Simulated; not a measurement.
Trial structure: [C2H3]+, multiplicity 1.

```xyz
5

C      0.7762    -0.0828     0.0142
C     -0.4167     0.0607     0.0010
H      1.8540    -0.3171     0.0717
H     -0.9886     1.0221     0.0074
H     -1.2249    -0.6828    -0.0944
```
Charge +1, spin multiplicity 1.

The numbers are results of PBE0/def2-TZVP, unrestricted, not measurements.

After 6 energy evaluations the energy has fallen by 4.88 kcal/mol and the intended bonds are there. The end point (C2v): minimum.

Final geometry:
```xyz
5

C      0.7533    -0.1160     0.0275
C     -0.4818     0.0752    -0.0175
H      1.8232    -0.2824     0.0664
H     -0.9071     1.0914     0.0176
H     -1.1876    -0.7682    -0.0940
```

No other multiplicity that converged ends lower. At the end point <S²> = 0.00. Bonds are judged by distance (1.2 times the sum of covalent radii, 1.32 for bridging hydrogen, 1.5 where pieces are held stiffly; atoms across a flat four-ring of two O, N, S or halogen bridges, and doubly bridged s-block atoms, are not joined).
